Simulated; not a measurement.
The input, for the program:

```yaml
crystal:
  periodic: [false, false, false]
  atoms:
    - {symbol: B, position_ang: [0.000000, 0.000000, 2.996297]}
    - {symbol: Al, position_ang: [0.000000, 0.000000, -1.524933]}
    - {symbol: H, position_ang: [0.000000, 2.028050, 4.341568]}
    - {symbol: H, position_ang: [0.000000, -2.028050, 4.341568]}
basis:
  gaussian: {orbitals: def2-SVP}
magnetization: {spin_polarized: false}
correlation: {method: ccsdt_q_b, electrons: outside_noble_gas}
accuracy: high
```

```sh
$ dft run in.yaml --threads 1 --pin off --events-out ev --progress --plain --max-ram 2393MiB
```

Log:

```
737 factors; integrals over basis functions are off by at most 3.8e-9 eV
mean field evaluation 1: about -7268.0559 eV, gradient 1.5e1 eV
mean field evaluation 2: about -7268.0574 eV, gradient 1.5e1 eV
mean field evaluation 4: about -7270.5650 eV, gradient 2.0e0 eV
mean field evaluation 8: about -7270.6426 eV, gradient 1.1e-1 eV
mean field evaluation 16: about -7270.1444 eV, gradient 7.2e0 eV
mean field evaluation 32: about -7266.6345 eV, gradient 7.7e0 eV
mean field -7270.64292631 eV, -267.1911993231 hartree, gradient 1.9e-8 eV, S^2 0.000000; 0 other end points of the search recorded, 0 dependent functions left out; unrestricted orbitals would lower it
mean field evaluation 64: about -7270.3071 eV, gradient 3.2e0 eV
mean field evaluation 96: about -7270.6429 eV, gradient 2.9e-3 eV
mean field evaluation 128: about -7273.1164 eV, gradient 4.1e0 eV
mean field evaluation 160: about -7273.5684 eV, gradient 1.2e-4 eV
...
unrestricted determinant -7273.56842896 eV, -267.2987095627 hartree, S^2 1.8407
6 core orbitals not correlated: weight in the atoms' cores, before any rotation towards them, 1.000 or more for the frozen orbitals, at most 0.000 for the correlated occupied ones
reference -7270.64292631 eV, -267.1911993231 hartree; 4, 4 occupied and 32, 32 virtual orbitals, 737 factors
second order -3.73403634 eV of doubles, -0.00000000 eV of singles
...
cycle  60  -6.46782789 eV  change   -1.2e-8 eV  update   1.3e-8
cycle  61  -6.46782789 eV  change  -1.6e-10 eV  update   6.1e-9
cycle  62  -6.46782789 eV  change   -1.4e-9 eV  update   8.5e-9
cycle  63  -6.46782789 eV  change   6.8e-10 eV  update   5.7e-9
cycle  64  -6.46782789 eV  change   5.5e-10 eV  update   3.7e-9
cycle  65  -6.46782788 eV  change   9.4e-10 eV  update   2.6e-9
cycle  66  -6.46782788 eV  change   9.1e-10 eV  update   2.5e-9
cycle  67  -6.46782788 eV  change   8.5e-10 eV  update   2.5e-9
cycle  68  -6.46782788 eV  change  -8.8e-11 eV  update   2.5e-9
cycle  69  -6.46782788 eV  change  -8.2e-11 eV  update  9.4e-10
perturbative correction -0.16476214 eV, -0.0060548968 hartree
WARN: these amplitudes may be one of several solutions (largest doubles amplitude 0.85, level shift 0.00 eV)
Total energy: -7277.27551633 eV, -267.4349425105 hartree
```

The T1 diagnostic is 0.204, too large for the energy to be relied on.

Ran on 1 thread of Intel Xeon Platinum 8375C, shared host: 10 s wall, 0.23 GiB peak host memory.
